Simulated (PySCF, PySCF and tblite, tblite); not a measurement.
**C3H4S: a path driven as rotation about a bond, and NMR exchange**

How fast is rotation about a bond in C3H4S (`C=CC=S`), and when do the exchanging lines merge?

Computed with tblite 0.8.0 (tight binding) and PySCF 2.14.0 (DFT, with response routines of our own); each step states its level. Atoms count from 0 throughout.

## 1. The molecule as given

8 atoms, charge 0, multiplicity 1; geometry from: force field or distance geometry start.

Bonds of the start (Å): C0–C1 1.32, C0–H4 1.10, C0–H5 1.09, C1–C2 1.49, C1–H6 1.09, C2–H7 1.10, C2–S3 1.66.

## 2. GFN2-xTB relaxation, start minimum

The job: settings as JSON, then the geometry in Å.

```
{"job": {"xc": "GFN2-xTB", "basis": "xTB", "kind": "relax"}, "charge": 0, "multiplicity": 1}
C     -1.255200    -0.116500    -0.072400
C     -0.077800     0.080700     0.497500
C      1.167700     0.039100    -0.313200
S      2.700000     0.274200     0.289100
H     -2.172500    -0.092500     0.532200
H     -1.381000    -0.295300    -1.138600
H      0.020700     0.259000     1.569700
H      1.007200    -0.139200    -1.388800
```

Launch:

```console
> OMP_NUM_THREADS=1 python ens_run.py task.json out
```

One launch serves the whole session.

Output:

```text
step      E/eV     max force
  0    -316.62400    2.000
  1    -316.69366    1.228
  2    -316.72098    0.461
  3    -316.73072    0.195
  4    -316.73214    0.153
  5    -316.73360    0.126
  6    -316.73481    0.142
  7    -316.73625    0.123
  8    -316.73694    0.063
  9    -316.73729    0.062
 10    -316.73752    0.063
 11    -316.73771    0.041
 12    -316.73781    0.030
 13    -316.73788    0.031
 14    -316.73797    0.044
 15    -316.73812    0.054
 16    -316.73829    0.047
 17    -316.73840    0.027
 18    -316.73844    0.017
 19    -316.73846    0.017
 20    -316.73847    0.017
 21    -316.73848    0.010
 22    -316.73849    0.005
 23    -316.73849    0.004
 24    -316.73849    0.003
 25    -316.73849    0.001
```

Gain 0.114 eV; displacement 0.04 Å root mean square.

## 3. Relaxed scan, rotation

The job: settings as JSON, then the geometry in Å.

```
{"job": {"xc": "GFN2-xTB", "basis": "xTB", "coordinate": [["t", [0, 1, 2, 3], 0.25], ["t", [0, 1, 2, 7], 0.25], ["t", [6, 1, 2, 3], 0.25], ["t", [6, 1, 2, 7], 0.25]], "kind": "drive"}, "charge": 0, "multiplicity": 1}
C     -1.266317    -0.113558    -0.063961
C     -0.054844     0.072785     0.466582
C      1.145055     0.045791    -0.310374
S      2.629759     0.271101     0.317353
H     -2.159654    -0.089783     0.535634
H     -1.395296    -0.295735    -1.118657
H      0.067249     0.255105     1.525770
H      1.043106    -0.136294    -1.376913
```

Output:

```text
point  coordinate     E/eV
  0    104.600     -316.71740
  1    119.300     -316.65914
  2    134.300     -316.57738
  3    149.300     -316.49456
  4    164.600     -316.43509
  5    180.000     -316.41775
  6    195.400     -316.44716
  7    210.600     -316.50993
  8    225.600     -316.58393
  9    240.400     -316.64562
 10    255.200     -316.68161
 11    270.000     -316.69272
```

The highest point is number 5, 6.9 kcal/mol above the first.

## 4. Nudged elastic band, leg 1

The job: settings as JSON, then the geometry in Å.

```
{"job": {"xc": "GFN2-xTB", "basis": "xTB", "kind": "neb"}, "charge": 0, "multiplicity": 1}
C     -1.266317    -0.113558    -0.063961
C     -0.054844     0.072785     0.466582
C      1.145055     0.045791    -0.310374
S      2.629759     0.271101     0.317353
H     -2.159654    -0.089783     0.535634
H     -1.395296    -0.295735    -1.118657
H      0.067249     0.255105     1.525770
H      1.043106    -0.136294    -1.376913
```

Output:

```text
image   E - E0 / eV
  0       0.0000
  1       0.0843
  2       0.2528
  3       0.3183
  4       0.2213
  5       0.0903
  6       0.0458
```

The highest point is number 3, 7.3 kcal/mol above the first.

## 5. Saddle search, leg 1

The job: settings as JSON, then the geometry in Å.

```
{"job": {"xc": "GFN2-xTB", "basis": "xTB", "kind": "saddle"}, "charge": 0, "multiplicity": 1}
C     -1.218012    -0.350616     0.026584
C     -0.122655     0.307764     0.361596
C      1.166790     0.219729    -0.317612
S      2.299355    -0.881257     0.026365
H     -2.131512    -0.239145     0.583264
H     -1.247134    -1.012908    -0.821736
H     -0.121108     0.979464     1.214218
H      1.374277     0.976969    -1.072678
```

Output:

```text
step      E/eV     max force
  0    -316.42019   0.0513
  1    -316.41754   0.0966
  2    -316.41860   0.0255
  3    -316.41771   0.0461
  4    -316.41777   0.0022
lowest wavenumbers (cm-1): -197.9 235.7 340.6 625.4 727.3 890.1
```

Point group C1; 1 imaginary mode, 198i cm⁻¹, carried by H6, H7, H5, C2. Steps downhill from it reached both ends.

## 6. DFT refinement, start: PBE0-D3(BJ)/def2-SVP

The job: settings as JSON, then the geometry in Å.

```
{"job": {"xc": "PBE0", "basis": "def2-SVP", "kind": "refine"}, "charge": 0, "multiplicity": 1}
C     -1.266317    -0.113558    -0.063961
C     -0.054844     0.072785     0.466582
C      1.145055     0.045791    -0.310374
S      2.629759     0.271101     0.317353
H     -2.159654    -0.089783     0.535634
H     -1.395296    -0.295735    -1.118657
H      0.067249     0.255105     1.525770
H      1.043106    -0.136294    -1.376913
```

Output:

```text
step      E/eV     max force
  0    -13997.00911   0.8495
  1    -13997.03997   0.1928
  2    -13997.04054   0.0177
  3    -13997.04055   0.0022
```

Wall time 8.9 s (1 thread of INTEL XEON PLATINUM 8581C at 2.30GHz, shared host); peak memory 0.41 GiB.

Relaxing gained 0.031 eV and moved the atoms by 0.03 Å on average (rms).

DFT refinement, saddle of leg 1: PBE0-D3(BJ)/def2-SVP:

The job: settings as JSON, then the geometry in Å.

```
{"job": {"xc": "PBE0", "basis": "def2-SVP", "kind": "refine"}, "charge": 0, "multiplicity": 1}
C     -1.219542    -0.331849     0.018124
C     -0.119348     0.305695     0.375576
C      1.163003     0.215115    -0.318225
S      2.325696    -0.841012     0.063180
H     -2.134723    -0.236768     0.575972
H     -1.243132    -0.978345    -0.843198
H     -0.107101     0.942149     1.254351
H      1.335148     0.925015    -1.125780
```

Output:

```text
step      E/eV     max force
  0    -13996.58342   0.6329
  1    -13996.61311   0.1580
  2    -13996.61352   0.0203
  3    -13996.61353   0.0022
```

Wall time 9 s (1 thread of INTEL XEON PLATINUM 8581C at 2.30GHz, shared host); peak memory 0.41 GiB.

Gain 0.030 eV; displacement 0.03 Å root mean square.

**DFT refinement, end: PBE0-D3(BJ)/def2-SVP**

The job: settings as JSON, then the geometry in Å.

```
{"job": {"xc": "PBE0", "basis": "def2-SVP", "kind": "refine"}, "charge": 0, "multiplicity": 1}
C     -1.127394    -0.461991     0.145732
C     -0.178175     0.475022     0.211940
C      1.171988     0.272216    -0.233003
S      1.755434    -1.101248    -0.884627
H     -2.131835    -0.283259     0.486590
H     -0.907036    -1.437513    -0.256660
H     -0.400752     1.453829     0.617324
H      1.850973     1.112764    -0.120760
```

Output:

```text
step      E/eV     max force
  0    -13996.91395   0.9645
  1    -13996.95276   0.2145
  2    -13996.95453   0.0346
  3    -13996.95455   0.0037
```

It took 9 s on 1 thread of INTEL XEON PLATINUM 8581C at 2.30GHz, shared host; peak memory 0.41 GiB.

Gain 0.041 eV; displacement 0.03 Å root mean square.

## 7. Shieldings, start: PBE0/pcSseg-2

The job: settings as JSON, then the geometry in Å.

```
{"job": {"kind": "nmr", "xc": "PBE0", "basis": "pcSseg-2", "pop": false}, "charge": 0, "multiplicity": 1}
C     -1.267689    -0.114314    -0.067980
C     -0.056517     0.075253     0.482740
C      1.161967     0.048879    -0.300078
S      2.658795     0.269367     0.291702
H     -2.180682    -0.092137     0.531981
H     -1.378228    -0.297988    -1.141488
H      0.054413     0.259016     1.556438
H      1.016999    -0.138663    -1.377879
```

Output:

```text
coarse grid: 7368 points
cycle   1  E = -514.6179144759  dE =  3.531e-01  |g| = 2.652e-01  |ddm| = 2.020e+00
cycle   2  E = -514.5986183886  dE =  1.930e-02  |g| = 3.803e-01  |ddm| = 8.345e-01
cycle   3  E = -514.6388947932  dE = -4.028e-02  |g| = 1.067e-01  |ddm| = 5.682e-01
cycle   4  E = -514.6416524058  dE = -2.758e-03  |g| = 3.366e-02  |ddm| = 1.145e-01
cycle   5  E = -514.6419738065  dE = -3.214e-04  |g| = 7.296e-03  |ddm| = 4.883e-02
cycle   6  E = -514.6419866005  dE = -1.279e-05  |g| = 3.204e-03  |ddm| = 9.263e-03
cycle   7  E = -514.6419886927  dE = -2.092e-06  |g| = 1.135e-03  |ddm| = 2.513e-03
final grid: 66864 points
cycle   8  E = -514.6482182001  dE = -3.750e-05  |g| = 9.548e-03  |ddm| = 3.158e-02
cycle   9  E = -514.6481399089  dE =  7.829e-05  |g| = 1.857e-02  |ddm| = 2.417e-02
cycle  10  E = -514.6482425222  dE = -1.026e-04  |g| = 1.490e-03  |ddm| = 1.986e-02
cycle  11  E = -514.6482431093  dE = -5.871e-07  |g| = 4.064e-04  |ddm| = 2.049e-03
cycle  12  E = -514.6482431491  dE = -3.979e-08  |g| = 1.602e-04  |ddm| = 3.997e-04
cycle  13  E = -514.6482431555  dE = -6.401e-09  |g| = 5.944e-05  |ddm| = 1.411e-04
cycle  14  E = -514.6482431565  dE = -9.547e-10  |g| = 9.932e-06  |ddm| = 7.227e-05
converged SCF energy = -514.6482431565

GIAO shielding tensors (ppm)
atom      isotropic    diamagn.    paramagn.     s11        s22        s33       span
  0 C       37.483     253.273    -215.790    -80.942     34.747    158.645    239.587
  1 C       25.470     252.757    -227.287    -87.306     33.304    130.410    217.716
  2 C      -71.997     246.921    -318.918   -227.648   -118.292    129.948    357.596
  3 S     -654.524    1057.065   -1711.589  -2298.482   -349.071    683.980   2982.463
  4 H       24.555      29.807      -5.252     21.240     24.776     27.649      6.409
  5 H       25.273      31.133      -5.860     22.292     24.910     28.615      6.323
  6 H       24.200      30.972      -6.772     19.843     23.596     29.162      9.320
  7 H       19.753      29.705      -9.952     14.426     20.359     24.474     10.048
```

Wall time 12 s (1 thread of INTEL XEON PLATINUM 8581C at 2.30GHz, shared host); peak memory 0.88 GiB.

This run: HOMO -6.57 eV, LUMO -2.81 eV; dipole 3.02 D.

## 8. Shieldings, saddle of leg 1: PBE0/pcSseg-2

The job: settings as JSON, then the geometry in Å.

```
{"job": {"kind": "nmr", "xc": "PBE0", "basis": "pcSseg-2", "pop": false}, "charge": 0, "multiplicity": 1}
C     -1.230217    -0.328550     0.012654
C     -0.114110     0.297549     0.386367
C      1.181692     0.203124    -0.316823
S      2.365349    -0.826232     0.069829
H     -2.154204    -0.220859     0.585759
H     -1.255322    -0.979786    -0.865929
H     -0.118165     0.939515     1.278234
H      1.324977     0.915239    -1.150091
```

Output:

```text
coarse grid: 7368 points
cycle   1  E = -514.5978227169  dE =  3.595e-01  |g| = 3.144e-01  |ddm| = 1.991e+00
cycle   2  E = -514.5638408241  dE =  3.398e-02  |g| = 4.861e-01  |ddm| = 7.207e-01
cycle   3  E = -514.6227830252  dE = -5.894e-02  |g| = 1.233e-01  |ddm| = 4.656e-01
cycle   4  E = -514.6265117465  dE = -3.729e-03  |g| = 3.708e-02  |ddm| = 1.144e-01
cycle   5  E = -514.6268863541  dE = -3.746e-04  |g| = 5.233e-03  |ddm| = 3.745e-02
cycle   6  E = -514.6268933523  dE = -6.998e-06  |g| = 2.117e-03  |ddm| = 1.023e-02
final grid: 66864 points
cycle   7  E = -514.6329611821  dE = -3.592e-05  |g| = 9.742e-03  |ddm| = 3.020e-02
cycle   8  E = -514.6328940005  dE =  6.718e-05  |g| = 1.821e-02  |ddm| = 1.991e-02
cycle   9  E = -514.6329835725  dE = -8.957e-05  |g| = 2.689e-03  |ddm| = 1.521e-02
cycle  10  E = -514.6329854308  dE = -1.858e-06  |g| = 3.179e-04  |ddm| = 2.258e-03
cycle  11  E = -514.6329854511  dE = -2.025e-08  |g| = 1.818e-04  |ddm| = 3.622e-04
cycle  12  E = -514.6329854589  dE = -7.829e-09  |g| = 4.398e-05  |ddm| = 1.596e-04
cycle  13  E = -514.6329854594  dE = -5.041e-10  |g| = 6.842e-06  |ddm| = 4.510e-05
converged SCF energy = -514.6329854594

GIAO shielding tensors (ppm)
atom      isotropic    diamagn.    paramagn.     s11        s22        s33       span
  0 C       59.930     252.988    -193.059    -50.873     61.914    168.749    219.622
  1 C       23.231     253.816    -230.585    -93.311     49.857    113.148    206.459
  2 C      -92.515     247.110    -339.626   -260.204   -154.635    137.293    397.497
  3 S     -700.647    1057.227   -1757.873  -2349.401   -460.365    707.826   3057.227
  4 H       25.801      30.084      -4.283     23.192     25.929     28.282      5.090
  5 H       25.979      30.966      -4.987     22.797     26.203     28.936      6.139
  6 H       24.177      30.270      -6.093     21.028     25.001     26.502      5.474
  7 H       18.888      28.276      -9.387     13.903     19.928     22.834      8.931
```

Run time: 14 s. Hardware: 1 thread of INTEL XEON PLATINUM 8581C at 2.30GHz, shared host; peak memory 0.83 GiB.

In short: HOMO -6.65 eV, LUMO -2.50 eV; dipole 2.10 D.

Orbitals, density, ELF and potential are computed afterwards from the orbital file.

Frontier orbitals at PBE0/pcSseg-2, with the share of their density that lies nearest to each atom:

```tsv
orbital	energy (eV)	lies on
HOMO	-6.65	S3 84 %
LUMO	-2.50	S3 44 %; C2 38 %; H7 8 %
```

ELF in a plane through or near 6 of the atoms.

Values, 10 rows by 14 columns:
```
0.00 0.00 0.00 0.00 0.00 0.00 0.00 0.00 0.00 0.00 0.00 0.00 0.00 0.00
0.00 0.00 0.00 0.00 0.00 0.00 0.00 0.01 0.00 0.00 0.00 0.00 0.00 0.00
0.00 0.00 0.00 0.00 0.00 0.00 0.51 0.97 0.82 0.01 0.00 0.00 0.00 0.00
0.00 0.00 0.03 0.15 0.22 0.05 0.62 1.00 0.89 0.01 0.10 0.04 0.00 0.00
0.00 0.09 0.42 0.50 0.75 0.56 0.79 0.43 0.57 0.59 0.99 0.93 0.03 0.00
0.01 0.46 0.80 0.63 0.74 0.45 0.81 0.55 0.34 0.31 0.98 0.89 0.03 0.00
0.00 0.34 0.83 0.66 0.53 0.68 0.22 0.11 0.97 0.95 0.23 0.03 0.00 0.00
0.00 0.01 0.25 0.33 0.19 0.18 0.02 0.18 0.99 0.98 0.31 0.00 0.00 0.00
0.00 0.00 0.00 0.00 0.00 0.00 0.00 0.00 0.10 0.07 0.00 0.00 0.00 0.00
0.00 0.00 0.00 0.00 0.00 0.00 0.00 0.00 0.00 0.00 0.00 0.00 0.00 0.00
```
The map spans 9.7 Å across and 8.3 Å up, centred on the molecule. Atoms in the plane (x, y in Å): C0 (1.2, -0.3), C1 (0.1, 0.5), C2 (-1.2, 0.0), H4 (2.2, 0.2), H5 (1.2, -1.4), H6 (0.2, 1.6).

On the surface of density 0.002 e/bohr³ the electrostatic potential runs from -1.00 V near S3 to 1.23 V near H6.

## 9. Shieldings, end: PBE0/pcSseg-2

The job: settings as JSON, then the geometry in Å.

```
{"job": {"kind": "nmr", "xc": "PBE0", "basis": "pcSseg-2", "pop": false}, "charge": 0, "multiplicity": 1}
C     -1.148098    -0.464505     0.150264
C     -0.180185     0.463690     0.209442
C      1.191583     0.254533    -0.245251
S      1.817128    -1.097847    -0.896359
H     -2.159853    -0.255297     0.504886
H     -0.931410    -1.456138    -0.259919
H     -0.402734     1.454184     0.620891
H      1.846770     1.131198    -0.117416
```

Output:

```text
coarse grid: 7368 points
cycle   1  E = -514.6126061148  dE =  3.494e-01  |g| = 2.787e-01  |ddm| = 2.037e+00
cycle   2  E = -514.5910735107  dE =  2.153e-02  |g| = 4.041e-01  |ddm| = 8.644e-01
cycle   3  E = -514.6345824473  dE = -4.351e-02  |g| = 1.088e-01  |ddm| = 5.990e-01
cycle   4  E = -514.6374046381  dE = -2.822e-03  |g| = 3.640e-02  |ddm| = 1.193e-01
cycle   5  E = -514.6377618746  dE = -3.572e-04  |g| = 6.554e-03  |ddm| = 4.305e-02
cycle   6  E = -514.6377697019  dE = -7.827e-06  |g| = 3.408e-03  |ddm| = 8.157e-03
cycle   7  E = -514.6377723751  dE = -2.673e-06  |g| = 1.027e-03  |ddm| = 2.799e-03
final grid: 66864 points
cycle   8  E = -514.6435929636  dE = -3.431e-05  |g| = 9.737e-03  |ddm| = 2.827e-02
cycle   9  E = -514.6435158741  dE =  7.709e-05  |g| = 1.874e-02  |ddm| = 2.504e-02
cycle  10  E = -514.6436181991  dE = -1.023e-04  |g| = 1.611e-03  |ddm| = 2.030e-02
cycle  11  E = -514.6436188478  dE = -6.487e-07  |g| = 4.786e-04  |ddm| = 1.998e-03
cycle  12  E = -514.6436189080  dE = -6.014e-08  |g| = 1.669e-04  |ddm| = 4.966e-04
cycle  13  E = -514.6436189144  dE = -6.437e-09  |g| = 5.197e-05  |ddm| = 1.395e-04
cycle  14  E = -514.6436189152  dE = -7.856e-10  |g| = 9.961e-06  |ddm| = 7.373e-05
converged SCF energy = -514.6436189152

GIAO shielding tensors (ppm)
atom      isotropic    diamagn.    paramagn.     s11        s22        s33       span
  0 C       48.906     252.921    -204.015    -45.697     16.941    175.474    221.171
  1 C       37.838     253.109    -215.270    -79.608     41.217    151.906    231.515
  2 C      -68.927     245.108    -314.035   -234.768   -113.206    141.195    375.963
  3 S     -568.729    1057.951   -1626.680  -2161.261   -369.020    824.093   2985.354
  4 H       25.907      29.865      -3.958     25.169     25.516     27.036      1.867
  5 H       24.170      30.521      -6.351     22.157     23.073     27.280      5.123
  6 H       23.530      31.215      -7.685     19.796     23.371     27.422      7.626
  7 H       19.834      27.950      -8.116     14.993     19.343     25.166     10.174
```

Run time: 12 s. Hardware: 1 thread of INTEL XEON PLATINUM 8581C at 2.30GHz, shared host; peak memory 0.75 GiB.

Key values: HOMO -6.57 eV, LUMO -2.93 eV; dipole 2.61 D.

## 10. The path in numbers

The job: settings as JSON, then the geometry in Å.

```
{"job": {"smiles": "C=CC=S", "charge": 0, "mult": 1, "motion": "rotation", "what": "diene or enone", "atoms": [1, 2], "drives": [{"terms": [["t", [0, 1, 2, 3], 0.25], ["t", [0, 1, 2, 7], 0.25], ["t", [6, 1, 2, 3], 0.25], ["t", [6, 1, 2, 7], 0.25]], "by": 180, "n": 12}], "study": "path", "level": {"kind": "nmr", "xc": "PBE0", "basis": "pcSseg-2"}, "fields": [400, 800, 900], "first": 3, "seed": 188, "refine": {"xc": "PBE0", "basis": "def2-SVP"}, "kind": "path"}, "charge": 0, "multiplicity": 1}
C     -1.266317    -0.113558    -0.063961
C     -0.054844     0.072785     0.466582
C      1.145055     0.045791    -0.310374
S      2.629759     0.271101     0.317353
H     -2.159654    -0.089783     0.535634
H     -1.395296    -0.295735    -1.118657
H      0.067249     0.255105     1.525770
H      1.043106    -0.136294    -1.376913
```

Output:

```text
stationary points (kcal/mol above the start)
  n  kind          group   xTB      DFT    lowest mode
  0  minimum      Cs       0.00     0.00     129.7
  1  saddle       C1       7.40     9.53    -197.9
  2  minimum      Cs       1.05     2.76     140.1

GFN2-xTB energies: T/K, barrier G, reaction G (kcal/mol), k forward, k back (1/s)
 150.00     6.79     0.99        797   2.22e+04
 200.00     6.84     0.97    2.8e+05   3.21e+06
 250.00     6.90     0.95   9.61e+06   6.52e+07
 298.15     6.98     0.93   9.56e+07   4.61e+08
 350.00     7.07     0.91   5.65e+08    2.1e+09
 400.00     7.16     0.89   2.04e+09   6.27e+09
 500.00     7.38     0.86   1.24e+10   2.93e+10

PBE0-D3(BJ)/def2-SVP energies: T/K, barrier G, reaction G (kcal/mol), k forward, k back (1/s)
 150.00     9.24     1.92      0.214        134
 200.00     9.29     1.90        586   6.96e+04
 250.00     9.35     1.88   6.92e+04   3.04e+06
 298.15     9.43     1.86   1.53e+06   3.53e+07
 350.00     9.52     1.84   1.66e+07   2.35e+08
 400.00     9.61     1.82   9.32e+07   9.23e+08
 500.00     9.83     1.78   1.05e+09   6.34e+09

PBE0/pcSseg-2 + D3(BJ) energies: T/K, barrier G, reaction G (kcal/mol), k forward, k back (1/s)
 150.00     8.92     2.69       0.63   5.31e+03
 200.00     8.97     2.67   1.32e+03    1.1e+06
 250.00     9.03     2.65   1.32e+05   2.76e+07
 298.15     9.11     2.64   2.63e+06   2.25e+08
 350.00     9.19     2.62   2.65e+07   1.14e+09
 400.00     9.29     2.60    1.4e+08   3.67e+09
 500.00     9.51     2.56   1.46e+09   1.91e+10
```

Barriers by level (kcal/mol; entropies in cal/(mol K)). Zero-point and thermal terms come from xTB in every row. ΔG‡ leaves symmetry out; the rate counts equivalent paths (a factor of 2); effective ΔG‡, where given, is the barrier that would give that rate by Eyring's equation alone:

```tsv
level	ΔE‡	with zero-point	ΔH‡	ΔS‡	ΔG‡ (298 K)	ΔE of reaction	k at 298 K (1/s)	effective ΔG‡
GFN2-xTB	7.40	6.76	6.42	-1.9	6.98	1.06	9.6e+07	6.57
PBE0-D3(BJ)/def2-SVP	9.85	9.21	8.88	-1.9	9.43	1.98	1.5e+06	9.02
PBE0/pcSseg-2 + D3(BJ)	9.53	8.89	8.55	-1.9	9.11	2.76	2.6e+06	8.69
```

Sites that the driver pairs across this motion, and where their lines would merge (no couplings; faster rotations or exchange between molecules can average them sooner):

```tsv
nucleus	sites: shielding (ppm)	proton frequency (MHz)	spread (Hz)	coalescence (K)	lines at 298 K
13C	C1: 25.5; C1 (end): 37.8	900	2800	not given	–
13C	C0: 37.5; C0 (end): 48.9	900	2586	not given	–
1H	H4: 24.55; H4 (end): 25.91	900	1217	not given	–
1H	H5: 25.27; H5 (end): 24.17	900	992	not given	–
13C	C2: -72.0; C2 (end): -68.9	900	695	not given	–
1H	H6: 24.20; H6 (end): 23.53	900	604	not given	–
1H	H7: 19.75; H7 (end): 19.83	900	73	not given	–
```

A dash: the driver gave no coalescence for this row (it judged the minor form too scarce).

Rows that set an atom against itself at the end compare its shielding in the two forms.

## 11. Outcome

| quantity | value |
| --- | --- |
| barrier (PBE0/pcSseg-2 + D3(BJ)) | ΔE‡ 9.5, ΔG‡(298 K) 9.1 kcal/mol |
| barrier (GFN2-xTB) | ΔE‡ 7.4 kcal/mol |
| rate at 298 K | 2.6e+06 s⁻¹ |
| end of the path | 2.8 kcal/mol from the start |

In words: The barrier is 9.5 kcal/mol at the DFT level (xTB: 7.4); with thermal terms and the count of paths the DFT value gives a rate of 2.6e+06 s⁻¹ at 298 K. An error of 1.4 kcal/mol changes that rate tenfold.

Hardware for the timed runs behind this: one thread of Intel Xeon Platinum 8581C. The machines were shared with other jobs.
